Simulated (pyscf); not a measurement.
Optimised with ωB97X-D3(BJ)/def2-SVP in PySCF.

Task: For F–CH(F)–O–Si(F)(F)–F (SMILES FC(F)O[Si](F)(F)F) → O=CH–F (SMILES O=CF) + F–Si(F)(F)–F (SMILES F[Si](F)(F)F), an elimination (singlet surface; C–F, O–Si broken, F–Si formed), PBE/def2-TZVP gives ΔE‡ = 24.1 kcal/mol and ΔE = -6.8 kcal/mol (zero: the reactant's lowest minimum found). In which direction and how far do r²SCAN/def2-TZVP, M06-2X/def2-TZVP, ωB97M-D3(BJ)/def2-TZVP move these?

Result: r²SCAN: ΔE‡ = 25.3 kcal/mol, ΔE = -2.9 kcal/mol; M06-2X: ΔE‡ = 31.1 kcal/mol, ΔE = +0.1 kcal/mol; ωB97M-D3(BJ): ΔE‡ = 27.6 kcal/mol, ΔE = -4.1 kcal/mol. PBE's barrier lies under all of them, by 1.2 to 7.1 kcal/mol. Its reaction energy lies under all of them, by 2.7 to 6.8 kcal/mol. This is the saddle that the search found; another between the same sides may lie lower.
